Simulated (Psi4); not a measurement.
# SiNH5 (SMILES [SiH3]N): SVWN5/def2-TZVP, part 2 of 2

Psi4 1.11. The steps go on from the part before.

**3. The distorted shape: energy and gradient at SVWN5/def2-TZVP**

h5nsi.inp

```
memory 2.2 GB

molecule system {
  0 1
  Si    -0.236860    -1.004374    -0.756922
  N      0.787910    -0.363004     0.466708
  H      0.157830    -2.418004    -0.987902
  H     -1.637020    -0.928764    -0.265632
  H     -0.191780    -0.308944    -2.078542
  H      0.391580     1.238230     1.219480
  H      1.785250    -0.485164     0.395358
  symmetry c1
  no_reorient
  no_com
}

set {
  basis                def2-TZVP
  puream               true
  e_convergence        1e-09
  d_convergence        1e-08
  scf_type             pk
  dft_radial_points    99
  dft_spherical_points 590
}

energy_value, wavefunction = gradient("scf", dft_functional={"name": "SVWN5", "x_functionals": {"LDA_X": {}}, "c_functionals": {"LDA_C_VWN": {}}}, return_wfn=True)
oeprop(wavefunction, "WIBERG_LOWDIN_INDICES", "MULLIKEN_CHARGES", "DIPOLE", title="SCF")
```

Run with:

```bash
$ psi4 h5nsi.inp h5nsi.out -n 1
```

h5nsi.out:

```text
Psi4 1.11 release

gradient() will perform analytic gradient computation.

   => Loading Basis Set <=

    Name: DEF2-TZVP
    Role: ORBITAL
    Keyword: BASIS

         ---------------------------------------------------------
                                   SCF
                              RKS Reference
                        1 Threads,   2098 MiB Core
         ---------------------------------------------------------

  ==> Geometry <==

    Molecular point group: c1
    Full point group: C1

    Geometry (in Angstrom), charge = 0, multiplicity = 1:

       Center              X                  Y                   Z               Mass
    ------------   -----------------  -----------------  -----------------  -----------------
         SI          -0.236860000000    -1.004374000000    -0.756922000000    27.976926534650
         N            0.787910000000    -0.363004000000     0.466708000000    14.003074004430
         H            0.157830000000    -2.418004000000    -0.987902000000     1.007825032230
         H           -1.637020000000    -0.928764000000    -0.265632000000     1.007825032230
         H           -0.191780000000    -0.308944000000    -2.078542000000     1.007825032230
         H            0.391580000000     1.238230000000     1.219480000000     1.007825032230
         H            1.785250000000    -0.485164000000     0.395358000000     1.007825032230

  Running in c1 symmetry.

  Rotational constants: A =      0.76530  B =      0.27014  C =      0.21596 [cm^-1]
  Rotational constants: A =  22943.23377  B =   8098.57691  C =   6474.42579 [MHz]
  Nuclear repulsion =   62.354015031561552

  Charge       = 0
  Multiplicity = 1
  Electrons    = 26
  Nalpha       = 13
  Nbeta        = 13

  ==> Algorithm <==

  SCF Algorithm Type is PK.
  DIIS enabled.
  MOM disabled.
  Fractional occupation disabled.
  Guess Type is SAD.
  Energy threshold   = 1.00e-09
  Density threshold  = 1.00e-08
  Integral threshold = 1.00e-12

  ==> Primary Basis <==

  Basis Set: DEF2-TZVP
    Blend: DEF2-TZVP
    Number of shells: 44
    Number of basis functions: 98
    Number of Cartesian functions: 108
    Spherical Harmonics?: true
    Max angular momentum: 3

  ==> DFT Potential <==

   => LibXC <=

    Version 7.1.2

   => Composite Functional: SVWN5 <=

    Slater exchange
    Vosko, Wilk & Nusair (VWN5)

    Deriv               =              1
    GGA                 =          FALSE
    Meta                =          FALSE

    Exchange Hybrid     =          FALSE
    MP2 Hybrid          =          FALSE

   => Exchange Functionals <=

    1.0000         XC_LDA_X

   => Correlation Functionals <=

    1.0000     XC_LDA_C_VWN

   => LibXC Density Thresholds  <==

    XC_LDA_C_VWN:  1.00E-15
    XC_LDA_X:  1.00E-15

   => Molecular Quadrature <=

    Radial Scheme          =       TREUTLER
    Pruning Scheme         =           NONE
    Nuclear Scheme         =       TREUTLER

    Blocking Scheme        =         OCTREE
    BS radius alpha        =              1
    Pruning alpha          =              1
    Radial Points          =             99
    Spherical Points       =            590
    Total Points           =         392196
    Total Blocks           =           2827
    Max Points             =            256
    Max Functions          =             97
    Weights Tolerance      =       1.00E-15

  ==> Integral Setup <==

  Using in-core PK algorithm.
   Calculation information:
      Number of atoms:                   7
      Number of AO shells:              44
      Number of primitives:             77
      Number of atomic orbitals:       108
      Number of basis functions:        98

      Integral cutoff                 1.00e-12
      Number of threads:                 1

  Performing in-core PK
  Using 23537052 doubles for integral storage.
  We computed 469191 shell quartets total.
  Whereas there are 490545 unique shell quartets.

  ==> DiskJK: Disk-Based J/K Matrices <==

    J tasked:                  Yes
    K tasked:                   No
    wK tasked:                  No
    Memory [MiB]:             1338
    Schwarz Cutoff:          1E-12

  Cached 100.0% of DFT collocation blocks in 0.229 [GiB].

  Minimum eigenvalue in the overlap matrix is 2.1765265718E-03.
  Reciprocal condition number of the overlap matrix is 3.8668336779E-04.
    Using symmetric orthogonalization.

  ==> Pre-Iterations <==

  SCF Guess: Superposition of Atomic Densities via on-the-fly atomic UHF (no occupation information).

   -------------------------
    Irrep   Nso     Nmo
   -------------------------
     A         98      98
   -------------------------
    Total      98      98
   -------------------------

  ==> Iterations <==

                        Total Energy        Delta E     RMS |[F,P]|

   @RKS iter SAD:  -345.05465378826614   -3.45055e+02   0.00000e+00
   @RKS iter   1:  -344.89199365689552    1.62660e-01   1.12327e-02 DIIS/ADIIS
   @RKS iter   2:  -342.15381527334978    2.73818e+00   1.97763e-02 DIIS/ADIIS
   @RKS iter   3:  -345.46299197177268   -3.30918e+00   2.60895e-03 DIIS/ADIIS
   @RKS iter   4:  -345.49317350271087   -3.01815e-02   1.76951e-03 DIIS/ADIIS
   @RKS iter   5:  -345.50844150864509   -1.52680e-02   5.55489e-04 DIIS/ADIIS
   @RKS iter   6:  -345.51066066060145   -2.21915e-03   1.56624e-04 DIIS/ADIIS
   @RKS iter   7:  -345.51085614402939   -1.95483e-04   9.74291e-05 DIIS
   @RKS iter   8:  -345.51092556597655   -6.94219e-05   1.45460e-05 DIIS
   @RKS iter   9:  -345.51092668575842   -1.11978e-06   6.39088e-06 DIIS
   @RKS iter  10:  -345.51092696128222   -2.75524e-07   1.36350e-06 DIIS
   @RKS iter  11:  -345.51092697239841   -1.11162e-08   2.34685e-07 DIIS
   @RKS iter  12:  -345.51092697276295   -3.64537e-10   2.77208e-08 DIIS
   @RKS iter  13:  -345.51092697276891   -5.96856e-12   4.25107e-09 DIIS
  Energy and wave function converged.

  ==> Post-Iterations <==

   Electrons on quadrature grid:
      Ntotal   =   25.9999999702 ; deviation = -2.978e-08

    Orbital Energies [Eh]
    ---------------------

    Doubly Occupied:

       1A    -65.104309     2A    -13.873985     3A     -5.011695
       4A     -3.452022     5A     -3.451155     6A     -3.450606
       7A     -0.734152     8A     -0.483086     9A     -0.384630
      10A     -0.333451    11A     -0.306084    12A     -0.291605
      13A     -0.216867

    Virtual:

      14A     -0.154134    15A     -0.009455    16A      0.029968
      17A      0.042388    18A      0.047413    19A      0.059674
      20A      0.143709    21A      0.148747    22A      0.179927
      23A      0.195346    24A      0.210975    25A      0.244068
      26A      0.251385    27A      0.270862    28A      0.294473
      29A      0.328233    30A      0.386449    31A      0.391392
      32A      0.438713    33A      0.449182    34A      0.492706
      35A      0.520721    36A      0.566656    37A      0.574141
      38A      0.823547    39A      0.845012    40A      0.847689
      41A      0.875369    42A      0.909520    43A      0.946595
      44A      0.954763    45A      0.982475    46A      1.025339
      47A      1.050121    48A      1.074200    49A      1.088686
      50A      1.192114    51A      1.229028    52A      1.285480
      53A      1.311862    54A      1.388414    55A      1.406220
      56A      1.448260    57A      1.500490    58A      1.520042
      59A      1.547608    60A      1.736101    61A      1.780484
      62A      1.804443    63A      1.820346    64A      1.859417
      65A      1.892625    66A      1.948857    67A      1.956263
      68A      2.013359    69A      2.051270    70A      2.123613
      71A      2.182991    72A      2.190266    73A      2.321009
      74A      2.346719    75A      2.401282    76A      2.495204
      77A      2.522666    78A      2.712850    79A      2.758740
      80A      2.782981    81A      3.115184    82A      3.860003
      83A      3.914654    84A      3.974285    85A      4.052706
      86A      4.189535    87A      4.259091    88A      4.539141
      89A      4.591774    90A      4.716435    91A      4.825493
      92A      4.895510    93A      5.418569    94A      6.001730
      95A      6.035113    96A      6.391466    97A     10.945982
      98A     31.438216

    Final Occupation by Irrep:
              A
    DOCC [    13 ]
    NA   [    13 ]
    NB   [    13 ]

  @RKS Final Energy:  -345.51092697276891

   => Energetics <=

    Nuclear Repulsion Energy =             62.3540150315615520
    One-Electron Energy =                -602.6097226969900476
    Two-Electron Energy =                 222.5616995558581550
    DFT Exchange-Correlation Energy =     -27.8169188631985236
    Empirical Dispersion Energy =           0.0000000000000000
    VV10 Nonlocal Energy =                  0.0000000000000000
    Total Energy =                       -345.5109269727689139

Computation Completed

Properties will be evaluated at   0.000000,   0.000000,   0.000000 [a0]

Properties computed using the SCF density matrix

 Multipole Moments:

 ------------------------------------------------------------------------------------
     Multipole            Electronic (a.u.)      Nuclear  (a.u.)        Total (a.u.)
 ------------------------------------------------------------------------------------

 L = 1.  Multiply by 2.5417464519 to convert [e a0] to [Debye]
 Dipole X            :         -4.7964322            5.1120682            0.3156360
 Dipole Y            :         37.2454155          -36.8589380            0.3864775
 Dipole Z            :         17.2062524          -17.0967113            0.1095411
 Magnitude           :                                                    0.5108720

 ------------------------------------------------------------------------------------

	total time  =         21 seconds =       0.35 minutes

         ------------------------------------------------------------
                                   SCF GRAD
         ------------------------------------------------------------

  ==> Geometry <==

    Molecular point group: c1
    Full point group: C1

    Geometry (in Angstrom), charge = 0, multiplicity = 1:

       Center              X                  Y                   Z               Mass
    ------------   -----------------  -----------------  -----------------  -----------------
         SI          -0.236860000000    -1.004374000000    -0.756922000000    27.976926534650
         N            0.787910000000    -0.363004000000     0.466708000000    14.003074004430
         H            0.157830000000    -2.418004000000    -0.987902000000     1.007825032230
         H           -1.637020000000    -0.928764000000    -0.265632000000     1.007825032230
         H           -0.191780000000    -0.308944000000    -2.078542000000     1.007825032230
         H            0.391580000000     1.238230000000     1.219480000000     1.007825032230
         H            1.785250000000    -0.485164000000     0.395358000000     1.007825032230

  Nuclear repulsion =   62.354015031561552

  ==> Basis Set <==

  Basis Set: DEF2-TZVP
    Blend: DEF2-TZVP
    Number of shells: 44
    Number of basis functions: 98
    Number of Cartesian functions: 108
    Spherical Harmonics?: true
    Max angular momentum: 3

  ==> DirectJKGrad: Integral-Direct SCF Gradients <==

    Gradient:                    1
    J tasked:                  Yes
    K tasked:                   No
    wK tasked:                  No
    Integrals threads:           1
    Schwarz Cutoff:          1E-12

  ==> DFT Potential <==

   => LibXC <=

    Version 7.1.2

   => Composite Functional: SVWN5 <=

    Slater exchange
    Vosko, Wilk & Nusair (VWN5)

    Deriv               =              1
    GGA                 =          FALSE
    Meta                =          FALSE

    Exchange Hybrid     =          FALSE
    MP2 Hybrid          =          FALSE

   => Exchange Functionals <=

    1.0000         XC_LDA_X

   => Correlation Functionals <=

    1.0000     XC_LDA_C_VWN

   => LibXC Density Thresholds  <==

    XC_LDA_C_VWN:  1.00E-15
    XC_LDA_X:  1.00E-15

   => Molecular Quadrature <=

    Radial Scheme          =       TREUTLER
    Pruning Scheme         =           NONE
    Nuclear Scheme         =       TREUTLER

    Blocking Scheme        =         OCTREE
    BS radius alpha        =              1
    Pruning alpha          =              1
    Radial Points          =             99
    Spherical Points       =            590
    Total Points           =         392196
    Total Blocks           =           2827
    Max Points             =            256
    Max Functions          =             97
    Weights Tolerance      =       1.00E-15

  -Total Gradient:
     Atom            X                  Y                   Z
    ------   -----------------  -----------------  -----------------
       1        0.001738577926    -0.018394990031    -0.004396022728
       2        0.034051044096    -0.047456824976    -0.034085993041
       3       -0.003887507384     0.004277041451    -0.001811948669
       4        0.002833669973     0.001095915059    -0.000568416050
       5        0.000696019901    -0.000068678922     0.003901795526
       6       -0.020798798579     0.071866953656     0.039460908165
       7       -0.014632020429    -0.011320750341    -0.002501429457

	total time  =         13 seconds =       0.22 minutes

Properties will be evaluated at   0.000000,   0.000000,   0.000000 [a0]

Properties computed using the SCF density matrix

 Multipole Moments:

 ------------------------------------------------------------------------------------
     Multipole            Electronic (a.u.)      Nuclear  (a.u.)        Total (a.u.)
 ------------------------------------------------------------------------------------

 L = 1.  Multiply by 2.5417464519 to convert [e a0] to [Debye]
 Dipole X            :         -4.7964322            5.1120682            0.3156360
 Dipole Y            :         37.2454155          -36.8589380            0.3864775
 Dipole Z            :         17.2062524          -17.0967113            0.1095411
 Magnitude           :                                                    0.5108720

 ------------------------------------------------------------------------------------
  Mulliken Charges: (a.u.)
   Center  Symbol    Alpha    Beta     Spin     Total
       1    SI     6.91320  6.91320  0.00000  0.17360
       2     N     3.78760  3.78760  0.00000 -0.57521
       3     H     0.50098  0.50098  0.00000 -0.00196
       4     H     0.50726  0.50726  0.00000 -0.01452
       5     H     0.51775  0.51775  0.00000 -0.03551
       6     H     0.40150  0.40150  0.00000  0.19700
       7     H     0.37170  0.37170  0.00000  0.25660

   Total alpha = 13.00000, Total beta = 13.00000, Total charge = -0.00000

  Wiberg Bond Indices using Orthogonal Lowdin Orbitals:

  Irrep: 1 Size: 7 x 7

                 1                   2                   3                   4                   5

    1     0.00000000000000     1.71099713945421     0.93117567429077     0.96385620855465     0.96737567937146
    2     1.71099713945421     0.00000000000000     0.04037527491970     0.04146544198270     0.04297393898576
    3     0.93117567429077     0.04037527491970     0.00000000000000     0.01398892427930     0.01545004787222
    4     0.96385620855465     0.04146544198270     0.01398892427930     0.00000000000000     0.01556570518304
    5     0.96737567937146     0.04297393898576     0.01545004787222     0.01556570518304     0.00000000000000
    6     0.10952862559639     0.79326365869059     0.03908945364826     0.00151916949562     0.00094264736775
    7     0.10691430213176     0.97964307468344     0.00421131593482     0.00763745563556     0.00306563659656

                 6                   7

    1     0.10952862559639     0.10691430213176
    2     0.79326365869059     0.97964307468344
    3     0.03908945364826     0.00421131593482
    4     0.00151916949562     0.00763745563556
    5     0.00094264736775     0.00306563659656
    6     0.00000000000000     0.02068764235353
    7     0.02068764235353     0.00000000000000

  Atomic Valences:

 #  #
 Irrep: 1
      1:    4.789847629399239
      2:    3.608718528716398
      3:    1.044290690945071
      4:    1.044032905130878
      5:    1.045373655376800
      6:    0.965031197152140
      7:    1.122159427335673

    Psi4 run time: 0:00:34.04
```

Run time: 37 s. Hardware: 1 thread of Intel Xeon at 2.50GHz (Skylake/Cascade Lake), shared host; peak memory 0.66 GiB.

**4. Summary of results**

This closing draws on all 2 parts.

At SVWN5/def2-TZVP:

| quantity | value |
| --- | --- |
| first shape: total energy | -345.64601 Eh |
| first shape: dipole moment | 1.39 D |
| first shape: HOMO energy | -6.09 eV |
| first shape: LUMO energy | -0.64 eV |
| first shape: HOMO–LUMO gap | 5.45 eV |
| distorted shape: total energy | -345.51093 Eh |
| distorted shape: dipole moment | 1.30 D |
| distorted shape: HOMO energy | -5.90 eV |
| distorted shape: LUMO energy | -4.19 eV |
| distorted shape: HOMO–LUMO gap | 1.71 eV |
| distorted shape: largest force on an atom | 4.350 eV/Å |
| energy change with the N2–H6 bond stretched from 1.007 to 1.813 Å | 3.676 eV |

One bond (distorted shape) is far stretched, which a spin-restricted single reference describes badly; a broken-symmetry solution may lie lower. With the N2–H6 bond stretched from 1.007 to 1.813 Å the energy rises by 3.68 eV (85 kcal/mol). The first shape isn't relaxed at this level, so the change isn't measured from a minimum. A restricted reference can't describe the breaking bond well at this length.
